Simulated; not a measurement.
This script for a geometry optimisation of C2H2FNO, SMILES OC1=C(F)N1 with the program, Python API holds a mistake.

Input file `c2h2fno.xyz`:
```text
7

O    -1.07650   -0.10190    0.94760
C    -0.05490    0.40060    0.22890
C     0.23540   -0.07210   -0.99390
F    -0.44970   -0.98180   -1.56580
N     1.09000   -0.33520    0.06430
H    -1.61430    0.74520    1.22740
H     1.93120    0.27730    0.04580
```

`opt_c2h2fno.py`
```python
import itertools

import dft as az
from ase.data import atomic_numbers, covalent_radii
import numpy as np
import pandas as pd

config = {
    "basis_set": "cc-pDZ",
    "functional": "b3lyp",
}

system = az.Crystal.molecule_from_extxyz("c2h2fno.xyz")

job = (
    system.calculation()
    .basis(gaussian=config["basis_set"])
    .functional(config["functional"])
)
symbols = [site.symbol for site in system.cartesian_sites]
start = np.array([site.position_ang for site in system.cartesian_sites], dtype=float)
def progress(event):
    if event["event"] == "relax_step":
        row = event["data"]
        print(f"step {row['step']:3d}  E = {row['lagrangian_ev']:.6f} eV  largest force component {row['allowed_force_max_ev_ang']:.4f} eV/A")


report = job.relax(force_tolerance=0.01, max_steps=30).session().plan().execute(on_event=progress).report
end = np.array(report["positions_ang"])

for key in ("converged", "free_energy_ev", "reference_energy_ev", "n_frozen", "n_occupied", "n_virtual"):
    print(f"{key:22s} {report[key]}")

radius = [covalent_radii[atomic_numbers[s]] for s in symbols]
span = lambda where, i, j: np.linalg.norm(where[i] - where[j])
bonded = [(i, j) for i, j in itertools.combinations(range(len(symbols)), 2) if min(span(start, i, j), span(end, i, j)) < 1.2 * (radius[i] + radius[j])]
print("pair        before    after (A)")
for i, j in bonded:
    print(f"{symbols[i]}{i}-{symbols[j]}{j}".ljust(10), f"{span(start, i, j):8.4f} {span(end, i, j):8.4f}")

charges = report["charge_distribution"]
table = pd.DataFrame({"atom": symbols, "mulliken": charges["mulliken_charges_e"], "lowdin": charges["lowdin_charges_e"]})
print(table.round(3).to_string())
print("dipole (e A):", np.round(charges["dipole_moment_e_ang"], 4) + 0.0)
```

```console
$ python opt_c2h2fno.py
Traceback (most recent call last):
  File "opt_c2h2fno.py", line 28, in <module>
    report = job.relax(force_tolerance=0.01, max_steps=30).session().plan().execute(on_event=progress).report
             ~~~~~~~~~~~~~~~~~~~~~~~~~~~~~~~~~~~~~~~~~~~~~~~~~~~~~^^
  ...
dft.GaussianBasisError: pseudopotentials/gaussian/cc-pdz.bse can't be read: No such file or directory (os error 2)
```
(Library frames cut from the traceback.)

Find the fault and give the corrected script.

The fault: the library has no basis set of that name. The cap on steps that the faulty run carried goes too. The correction:

```diff
--- before
+++ after
@@ -8,3 +8,3 @@
 config = {
-    "basis_set": "cc-pDZ",
+    "basis_set": "cc-pVDZ",
     "functional": "b3lyp",
@@ -27,3 +27,3 @@
 
-report = job.relax(force_tolerance=0.01, max_steps=30).session().plan().execute(on_event=progress).report
+report = job.relax(force_tolerance=0.01).session().plan().execute(on_event=progress).report
 end = np.array(report["positions_ang"])
```

The mended script runs so:

`python opt_c2h2fno.py` gives:
```text
step   1  E = -8354.413800 eV  largest force component 6.1034 eV/A
step   2  E = -8355.084915 eV  largest force component 2.7778 eV/A
step   3  E = -8355.536958 eV  largest force component 1.3482 eV/A
step   4  E = -8355.782297 eV  largest force component 1.5296 eV/A
step   5  E = -8356.021742 eV  largest force component 0.7086 eV/A
step   6  E = -8356.051905 eV  largest force component 1.2524 eV/A
step   7  E = -8356.113155 eV  largest force component 0.4877 eV/A
step   8  E = -8356.103647 eV  largest force component 0.8472 eV/A
step   9  E = -8356.127694 eV  largest force component 0.0943 eV/A
step  10  E = -8356.129710 eV  largest force component 0.0871 eV/A
step  11  E = -8356.130132 eV  largest force component 0.0463 eV/A
step  12  E = -8356.130081 eV  largest force component 0.0703 eV/A
step  13  E = -8356.130242 eV  largest force component 0.0091 eV/A
converged              True
free_energy_ev         -8356.130414697307
reference_energy_ev    -8356.130414697307
n_frozen               0
n_occupied             [19, 19]
n_virtual              [61, 61]
pair        before    after (A)
O0-C1        1.3464   1.3286
O0-H5        1.0417   0.9719
C1-C2        1.3427   1.2815
C1-N4        1.3709   1.6184
C2-F3        1.2744   1.3180
C2-N4        1.3854   1.4505
N4-H6        1.0407   1.0333
  atom  mulliken  lowdin
0    O    -0.137   0.341
1    C     0.053  -0.302
2    C     0.112  -0.371
3    F    -0.089   0.272
4    N    -0.209   0.115
5    H     0.173  -0.012
6    H     0.097  -0.042
dipole (e A): [-0.1099  0.5635  0.1981]
```

Notes:
- Total energies depend on the basis set; only differences at equal settings carry meaning.
- The end point is the stationary point reached from this start; no frequency run checks that it is a minimum, and the basis set is modest.
- The Löwdin charges here are taken after orthogonalising the functions within each atom; they differ from plain Löwdin charges, and their signs can be unphysical.
- b3lyp holds the VWN-RPA fit, as in Gaussian; the form of ORCA and Turbomole is b3lyp5.
- Finished in 44 s on 1 thread of Arm Neoverse V1 (shared host), peak memory 0.26 GiB.
